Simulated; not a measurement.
Antifluorite Mg2Si, treated with r²SCAN0 (PAW).

Settings: plane-wave cutoff 520 eV, 8×8×8 k mesh, Fermi–Dirac smearing 0.01 eV, scalar-relativistic PAW data made under PBE.

The cell has the measured lattice parameters. Conventional cell: a = 6.3470 Å, b = 6.3470 Å, c = 6.3470 Å, α = 90.00°, β = 90.00°, γ = 90.00°.

```
Mg2Si
1.0
    0.00000     3.17350     3.17350
    3.17350     0.00000     3.17350
    3.17350     3.17350     0.00000
Mg Si
2 1
Direct
  0.25000   0.25000   0.25000
  0.75000   0.75000   0.75000
  0.00000   0.00000   0.00000
```

List the 5 lowest band energies at Γ above −25 eV (eV, relative to the valence band maximum), grouping those that round alike.

At Γ: -10.61, 0.00 (×3), 3.40.

Note: the run warned that its exchange threshold was loose for the stress; cell and atoms aren't relaxed at this level (pressure -0.7 GPa).
